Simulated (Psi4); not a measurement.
# USVWN5/cc-pVTZ run of SiH2Cl (SMILES [SiH2]Cl), part 2 of 2

Psi4 1.11.

## 3. The quartet, same level

Input file calc.inp:

```
memory 1600 mb

molecule system {
  0 4
  Si
  Cl 1 R2
  H 1 R3 2 A3
  H 1 R4 3 A4 2 D4

  R2 = 2.022199
  R3 = 1.451404
  A3 = 110.31601
  R4 = 1.451443
  A4 = 114.90425
  D4 = 125.23636
  symmetry c1
  no_reorient
  no_com
}

set {
  basis                cc-pVTZ
  reference            uks
  puream               true
  e_convergence        1e-09
  d_convergence        1e-08
  scf_type             pk
  dft_radial_points    99
  dft_spherical_points 590
  maxiter              200
}

gradient("scf", dft_functional={"name": "SVWN5", "x_functionals": {"LDA_X": {}}, "c_functionals": {"LDA_C_VWN": {}}})
print_variables()
```

Started as:

```console
psi4 -n 1 calc.inp calc.out
```

calc.out:

```text
Psi4 1.11 release

gradient() will perform analytic gradient computation.

   => Loading Basis Set <=

    Name: CC-PVTZ
    Role: ORBITAL
    Keyword: BASIS

         ---------------------------------------------------------
                                   SCF
                              UKS Reference
                        1 Threads,   1525 MiB Core
         ---------------------------------------------------------

  ==> Geometry <==

    Molecular point group: c1
    Full point group: C1

    Geometry (in Angstrom), charge = 0, multiplicity = 4:

       Center              X                  Y                   Z               Mass
    ------------   -----------------  -----------------  -----------------  -----------------
         SI           0.016681975799    -0.008132832590    -1.072976933081    27.976926534650
         CL           0.016681975799    -0.008132832590     0.949222066919    34.968852682000
         H            0.016681975799     1.352982161681    -1.576901077755     1.007825032230
         H           -1.058588985384    -0.845029423601    -1.573060164394     1.007825032230

  Running in c1 symmetry.

  Rotational constants: A =      4.60224  B =      0.24285  C =      0.23483 [cm^-1]
  Rotational constants: A = 137971.57162  B =   7280.47428  C =   7039.97285 [MHz]
  Nuclear repulsion =   78.978704108725836

  Charge       = 0
  Multiplicity = 4
  Electrons    = 33
  Nalpha       = 18
  Nbeta        = 15

  ==> Algorithm <==

  SCF Algorithm Type is PK.
  DIIS enabled.
  MOM disabled.
  Fractional occupation disabled.
  Guess Type is SAD.
  Energy threshold   = 1.00e-09
  Density threshold  = 1.00e-08
  Integral threshold = 1.00e-12

  ==> Primary Basis <==

  Basis Set: CC-PVTZ
    Blend: CC-PVTZ
    Number of shells: 36
    Number of basis functions: 96
    Number of Cartesian functions: 108
    Spherical Harmonics?: true
    Max angular momentum: 3

  ==> DFT Potential <==

   => LibXC <=

    Version 7.1.2

   => Composite Functional: SVWN5 <=

    Slater exchange
    Vosko, Wilk & Nusair (VWN5)

    Deriv               =              1
    GGA                 =          FALSE
    Meta                =          FALSE

    Exchange Hybrid     =          FALSE
    MP2 Hybrid          =          FALSE

   => Exchange Functionals <=

    1.0000         XC_LDA_X

   => Correlation Functionals <=

    1.0000     XC_LDA_C_VWN

   => LibXC Density Thresholds  <==

    XC_LDA_C_VWN:  1.00E-15
    XC_LDA_X:  1.00E-15

   => Molecular Quadrature <=

    Radial Scheme          =       TREUTLER
    Pruning Scheme         =           NONE
    Nuclear Scheme         =       TREUTLER

    Blocking Scheme        =         OCTREE
    BS radius alpha        =              1
    Pruning alpha          =              1
    Radial Points          =             99
    Spherical Points       =            590
    Total Points           =         221590
    Total Blocks           =           1661
    Max Points             =            256
    Max Functions          =             96
    Weights Tolerance      =       1.00E-15

  ==> Integral Setup <==

  Using in-core PK algorithm.
   Calculation information:
      Number of atoms:                   4
      Number of AO shells:              36
      Number of primitives:            136
      Number of atomic orbitals:       108
      Number of basis functions:        96

      Integral cutoff                 1.00e-12
      Number of threads:                 1

  Performing in-core PK
  Using 21682992 doubles for integral storage.
  We computed 221512 shell quartets total.
  Whereas there are 222111 unique shell quartets.

  ==> DiskJK: Disk-Based J/K Matrices <==

    J tasked:                  Yes
    K tasked:                   No
    wK tasked:                  No
    Memory [MiB]:             1002
    Schwarz Cutoff:          1E-12

  Cached 100.0% of DFT collocation blocks in 0.139 [GiB].

  Minimum eigenvalue in the overlap matrix is 2.9324146848E-03.
  Reciprocal condition number of the overlap matrix is 6.2327397328E-04.
    Using symmetric orthogonalization.

  ==> Pre-Iterations <==

  SCF Guess: Superposition of Atomic Densities via on-the-fly atomic UHF (no occupation information).

   -------------------------
    Irrep   Nso     Nmo
   -------------------------
     A         96      96
   -------------------------
    Total      96      96
   -------------------------

  ==> Iterations <==

                        Total Energy        Delta E     RMS |[F,P]|

   @UKS iter SAD:  -748.10065390303862   -7.48101e+02   0.00000e+00
   @UKS iter   1:  -747.82980479644289    2.70849e-01   5.10778e-03 ADIIS/DIIS
   @UKS iter   2:  -747.46629853349827    3.63506e-01   8.42774e-03 ADIIS/DIIS
   @UKS iter   3:  -747.97363804735596   -5.07340e-01   2.26090e-03 ADIIS/DIIS
   @UKS iter   4:  -747.97135662090238    2.28143e-03   2.01623e-03 ADIIS/DIIS
   @UKS iter   5:  -748.00266268239864   -3.13061e-02   3.65449e-04 ADIIS/DIIS
   @UKS iter   6:  -748.00366078360014   -9.98101e-04   1.15448e-04 ADIIS/DIIS
   @UKS iter   7:  -748.00376049598492   -9.97124e-05   3.79047e-05 DIIS
   @UKS iter   8:  -748.00376911439935   -8.61841e-06   1.57020e-05 DIIS
   @UKS iter   9:  -748.00377080061287   -1.68621e-06   5.30002e-06 DIIS
   @UKS iter  10:  -748.00377101186234   -2.11249e-07   2.11905e-06 DIIS
   @UKS iter  11:  -748.00377105353186   -4.16695e-08   2.47508e-07 DIIS
   @UKS iter  12:  -748.00377105399355   -4.61682e-10   9.99110e-08 DIIS
   @UKS iter  13:  -748.00377105408177   -8.82210e-11   1.13759e-08 DIIS
   @UKS iter  14:  -748.00377105408324   -1.47793e-12   6.73850e-09 DIIS
  Energy and wave function converged.

  ==> Post-Iterations <==

   Electrons on quadrature grid:
      Nalpha   =   17.9999999543 ; deviation = -4.574e-08
      Nbeta    =   14.9999999907 ; deviation = -9.299e-09
      Ntotal   =   32.9999999450 ; deviation = -5.504e-08

   @Spin Contamination Metric:   1.194722950E-03
   @S^2 Expected:                3.750000000E+00
   @S^2 Observed:                3.751194723E+00
   @S   Expected:                1.500000000E+00
   @S   Observed:                1.500000000E+00

    Orbital Energies [Eh]
    ---------------------

    Alpha Occupied:

       1A   -100.394133     2A    -65.170784     3A     -9.202521
       4A     -7.062792     5A     -7.055973     6A     -7.051980
       7A     -5.058954     8A     -3.500704     9A     -3.500364
      10A     -3.499449    11A     -0.816103    12A     -0.528725
      13A     -0.405968    14A     -0.402865    15A     -0.357638
      16A     -0.350241    17A     -0.196879    18A     -0.062604

    Alpha Virtual:

      19A     -0.020476    20A     -0.004704    21A      0.080181
      22A      0.113980    23A      0.124694    24A      0.136510
      25A      0.136588    26A      0.168765    27A      0.192034
      28A      0.221604    29A      0.246847    30A      0.289417
      31A      0.316542    32A      0.318946    33A      0.335960
      34A      0.368125    35A      0.465878    36A      0.483634
      37A      0.506892    38A      0.511204    39A      0.522692
      40A      0.625108    41A      0.709412    42A      0.818415
      43A      0.820915    44A      0.846747    45A      0.864993
      46A      0.868750    47A      0.897108    48A      0.926223
      49A      1.012533    50A      1.066916    51A      1.126138
      52A      1.126272    53A      1.147469    54A      1.252778
      55A      1.266207    56A      1.289813    57A      1.360812
      58A      1.448078    59A      1.764739    60A      1.766151
      61A      1.843173    62A      1.852472    63A      1.900799
      64A      1.935398    65A      1.940150    66A      1.950983
      67A      2.018845    68A      2.024504    69A      2.042706
      70A      2.086113    71A      2.090489    72A      2.168744
      73A      2.303112    74A      2.304500    75A      2.411357
      76A      2.423978    77A      2.743547    78A      2.936919
      79A      3.096176    80A      3.148182    81A      3.182760
      82A      3.258165    83A      3.373295    84A      3.409099
      85A      3.424507    86A      3.565534    87A      3.643770
      88A      3.742100    89A      3.802596    90A      3.837237
      91A      3.850418    92A      3.947219    93A      4.003060
      94A      4.542232    95A      4.729801    96A      4.782493

    Beta Occupied:

       1A   -100.388521     2A    -65.165455     3A     -9.196071
       4A     -7.052407     5A     -7.049317     6A     -7.046221
       7A     -5.051888     8A     -3.493348     9A     -3.491955
      10A     -3.490215    11A     -0.789975    12A     -0.488589
      13A     -0.373305    14A     -0.366615    15A     -0.337484

    Beta Virtual:

      16A     -0.308830    17A     -0.135135    18A     -0.023612
      19A      0.011930    20A      0.032151    21A      0.109055
      22A      0.148533    23A      0.155552    24A      0.161581
      25A      0.167472    26A      0.198309    27A      0.225673
      28A      0.243874    29A      0.278213    30A      0.313406
      31A      0.339844    32A      0.343338    33A      0.367649
      34A      0.403180    35A      0.498167    36A      0.513839
      37A      0.536440    38A      0.541483    39A      0.559695
      40A      0.665712    41A      0.749164    42A      0.852299
      43A      0.858020    44A      0.892233    45A      0.910398
      46A      0.911983    47A      0.941350    48A      0.965376
      49A      1.050259    50A      1.120933    51A      1.166479
      52A      1.169885    53A      1.191833    54A      1.299805
      55A      1.311055    56A      1.331995    57A      1.392372
      58A      1.481555    59A      1.793231    60A      1.795186
      61A      1.862988    62A      1.883517    63A      1.925747
      64A      1.965898    65A      1.970749    66A      1.991825
      67A      2.048396    68A      2.054177    69A      2.059907
      70A      2.104933    71A      2.114504    72A      2.209431
      73A      2.337209    74A      2.348713    75A      2.439847
      76A      2.451916    77A      2.783532    78A      2.969694
      79A      3.142061    80A      3.195163    81A      3.228914
      82A      3.305054    83A      3.420799    84A      3.459888
      85A      3.476828    86A      3.618064    87A      3.678385
      88A      3.791748    89A      3.852518    90A      3.887169
      91A      3.901171    92A      3.997296    93A      4.050636
      94A      4.588221    95A      4.766905    96A      4.808075

    Final Occupation by Irrep:
              A
    DOCC [    15 ]
    SOCC [     3 ]
    NA   [    18 ]
    NB   [    15 ]

  @UKS Final Energy:  -748.00377105408324

   => Energetics <=

    Nuclear Repulsion Energy =             78.9787041087258359
    One-Electron Energy =               -1193.5990167683271466
    Two-Electron Energy =                 413.7277254441046352
    DFT Exchange-Correlation Energy =     -47.1111838385866051
    Empirical Dispersion Energy =           0.0000000000000000
    VV10 Nonlocal Energy =                  0.0000000000000000
    Total Energy =                       -748.0037710540832450

  UHF NO Occupations:
  HONO-2 :   16  A 1.0000000
  HONO-1 :   17  A 1.0000000
  HONO-0 :   18  A 1.0000000
  LUNO+0 :   19  A 0.0002244
  LUNO+1 :   20  A 0.0001676
  LUNO+2 :   21  A 0.0000983
  LUNO+3 :   22  A 0.0000693

Computation Completed

Properties will be evaluated at   0.000000,   0.000000,   0.000000 [a0]

Properties computed using the SCF density matrix

 Multipole Moments:

 ------------------------------------------------------------------------------------
     Multipole            Electronic (a.u.)      Nuclear  (a.u.)        Total (a.u.)
 ------------------------------------------------------------------------------------

 L = 1.  Multiply by 2.5417464519 to convert [e a0] to [Debye]
 Dipole X            :          0.7798211           -0.9916636           -0.2118425
 Dipole Y            :         -0.3816116            0.4834579            0.1018463
 Dipole Z            :          4.0951651           -3.8453341            0.2498310
 Magnitude           :                                                    0.3430240

 ------------------------------------------------------------------------------------

	total time  =         22 seconds =       0.37 minutes

         ------------------------------------------------------------
                                   SCF GRAD
         ------------------------------------------------------------

  ==> Geometry <==

    Molecular point group: c1
    Full point group: C1

    Geometry (in Angstrom), charge = 0, multiplicity = 4:

       Center              X                  Y                   Z               Mass
    ------------   -----------------  -----------------  -----------------  -----------------
         SI           0.016681975799    -0.008132832590    -1.072976933081    27.976926534650
         CL           0.016681975799    -0.008132832590     0.949222066919    34.968852682000
         H            0.016681975799     1.352982161681    -1.576901077755     1.007825032230
         H           -1.058588985384    -0.845029423601    -1.573060164394     1.007825032230

  Nuclear repulsion =   78.978704108725836

  ==> Basis Set <==

  Basis Set: CC-PVTZ
    Blend: CC-PVTZ
    Number of shells: 36
    Number of basis functions: 96
    Number of Cartesian functions: 108
    Spherical Harmonics?: true
    Max angular momentum: 3

  ==> DirectJKGrad: Integral-Direct SCF Gradients <==

    Gradient:                    1
    J tasked:                  Yes
    K tasked:                   No
    wK tasked:                  No
    Integrals threads:           1
    Schwarz Cutoff:          1E-12

  ==> DFT Potential <==

   => LibXC <=

    Version 7.1.2

   => Composite Functional: SVWN5 <=

    Slater exchange
    Vosko, Wilk & Nusair (VWN5)

    Deriv               =              1
    GGA                 =          FALSE
    Meta                =          FALSE

    Exchange Hybrid     =          FALSE
    MP2 Hybrid          =          FALSE

   => Exchange Functionals <=

    1.0000         XC_LDA_X

   => Correlation Functionals <=

    1.0000     XC_LDA_C_VWN

   => LibXC Density Thresholds  <==

    XC_LDA_C_VWN:  1.00E-15
    XC_LDA_X:  1.00E-15

   => Molecular Quadrature <=

    Radial Scheme          =       TREUTLER
    Pruning Scheme         =           NONE
    Nuclear Scheme         =       TREUTLER

    Blocking Scheme        =         OCTREE
    BS radius alpha        =              1
    Pruning alpha          =              1
    Radial Points          =             99
    Spherical Points       =            590
    Total Points           =         221590
    Total Blocks           =           1661
    Max Points             =            256
    Max Functions          =             96
    Weights Tolerance      =       1.00E-15

  -Total Gradient:
     Atom            X                  Y                   Z
    ------   -----------------  -----------------  -----------------
       1       -0.038196245806     0.018435848798     0.060534398028
       2        0.000924530748    -0.000290291575    -0.092087793246
       3        0.010051680067    -0.026607242884     0.015921367293
       4        0.027219852334     0.008461782484     0.015631032347

	total time  =         32 seconds =       0.53 minutes

  Variable Map:
  ----------------------------------------------------------------------------
  "CURRENT ENERGY"              =>    -748.003771054083
  "CURRENT REFERENCE ENERGY"    =>    -748.003771054083
  "DD SOLVATION ENERGY"         =>       0.000000000000
  "DFT FUNCTIONAL TOTAL ENERGY" =>    -748.003771054083
  "DFT TOTAL ENERGY"            =>    -748.003771054083
  "DFT VV10 ENERGY"             =>       0.000000000000
  "DFT XC ENERGY"               =>     -47.111183838587
  "GRID ELECTRONS ALPHA"        =>      17.999999954262
  "GRID ELECTRONS BETA"         =>      14.999999990701
  "GRID ELECTRONS TOTAL"        =>      32.999999944964
  "NUCLEAR REPULSION ENERGY"    =>      78.978704108726
  "ONE-ELECTRON ENERGY"         =>   -1193.599016768327
  "PCM POLARIZATION ENERGY"     =>       0.000000000000
  "PE ENERGY"                   =>       0.000000000000
  "SCF ITERATION ENERGY"        =>    -748.003771054083
  "SCF ITERATIONS"              =>      14.000000000000
  "SCF TOTAL ENERGY"            =>    -748.003771054083
  "TWO-ELECTRON ENERGY"         =>     413.727725444105
  "XC GRID RADIAL POINTS"       =>      99.000000000000
  "XC GRID SPHERICAL POINTS"    =>     590.000000000000
  "XC GRID TOTAL POINTS"        =>  221590.000000000000

  Array Variable Map:
  ----------------------------------------------------------------------------
  "CURRENT DIPOLE"              =>      -0.211842456009 ... 0.249831040554 1 by 3
  "CURRENT GRADIENT"            =>      -0.038196245806 ... 0.015631032347 4 by 3
  "DFT TOTAL GRADIENT"          =>      -0.038196245806 ... 0.015631032347 4 by 3
  "SCF DIPOLE"                  =>      -0.211842456009 ... 0.249831040554 1 by 3
  "SCF TOTAL ENERGIES"          =>    -748.100653903039 ... -748.003771054083 1 by 15
  "SCF TOTAL GRADIENT"          =>      -0.038196245806 ... 0.015631032347 4 by 3

    Psi4 run time: 0:00:54.08
```

It took 56 s on 1 thread of Intel Xeon Platinum 8259CL at 2.50GHz (Skylake/Cascade Lake), shared host; peak memory 0.72 GiB.

## 4. What came out

The summary covers parts 1 to 2.

Level: USVWN5/cc-pVTZ.

```
                                        quantity          value
                           doublet: total energy  -748.25137 Eh
                          doublet: dipole moment         0.95 D
     doublet: HOMO energy (highest over α and β)       -5.08 eV
      doublet: LUMO energy (lowest over α and β)       -3.87 eV
                                   doublet: ⟨S²⟩          0.751
               doublet: largest force on an atom     1.051 eV/Å
                           quartet: total energy  -748.00377 Eh
                          quartet: dipole moment         0.87 D
     quartet: HOMO energy (highest over α and β)       -1.70 eV
                                   quartet: ⟨S²⟩          3.751
               quartet: largest force on an atom     4.736 eV/Å
vertical energy of the quartet above the doublet       6.738 eV
```

At this shape the quartet lies 6.74 eV (650 kJ/mol) above the doublet. The largest force (doublet) is 1.05 eV/Å: the shape isn't a stationary point for this species at this level.
